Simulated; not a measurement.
Input for the program: R-wB97X-V/def2-TZVPPD on Si2H6 (SMILES [SiH3][SiH3]) with ghost functions, monomers drawn apart or pushed together. Files ending in .json are basis or fitting sets from the Basis Set Exchange.

Input:
```yaml
crystal:
  periodic: [false, false, false]
  atoms:
    - {symbol: Si, position_ang: [0.81088401, -1.03768685, 4.02036233]}
    - {symbol: Si, position_ang: [-0.71773228, 0.73859480, 4.11933963]}
    - {symbol: H, position_ang: [2.10548143, -0.65502581, 4.63313479]}
    - {symbol: H, position_ang: [1.08039901, -1.42958313, 2.61000839]}
    - {symbol: H, position_ang: [0.27973439, -2.23077107, 4.72206835]}
    - {symbol: H, position_ang: [-0.95025745, 1.08880426, 5.54208359]}
    - {symbol: H, position_ang: [-2.00512510, 0.34323942, 3.50360440]}
    - {symbol: H, position_ang: [-0.17590211, 1.92238889, 3.41380320]}
basis:
  gaussian:
    orbitals: def2-TZVPPD.json
    ghost_atoms:
      - {symbol: Br, position_ang: [-0.49929743, 0.26644676, -0.20399063]}
      - {symbol: H, position_ang: [0.26136496, -0.57131658, 0.66736226]}
hamiltonian:
  xc: {name: wB97X-V}
scf: {lower_state_search: off}
```

The head of its log:

```
Functional definition: wB97X-V
[...]
these checks for a lower state are left out or cut short: stability, starts, cluster_reference, orbital_swaps, neighbouring_geometries, increment
integrals: 0.36 GiB planned
1450 factors; their error is unknown
integrals: 0.39 GiB planned
383 factors; integrals over basis functions are off by at most 3.9e-5 eV
mean field: 1.55 GiB planned
mean field evaluation 1: about -15850.2643 eV, gradient 8.2e0 eV
mean field evaluation 2: about -15850.5996 eV, gradient 2.0e0 eV
```

What total energy does the run end on?

-582.5004 hartree.
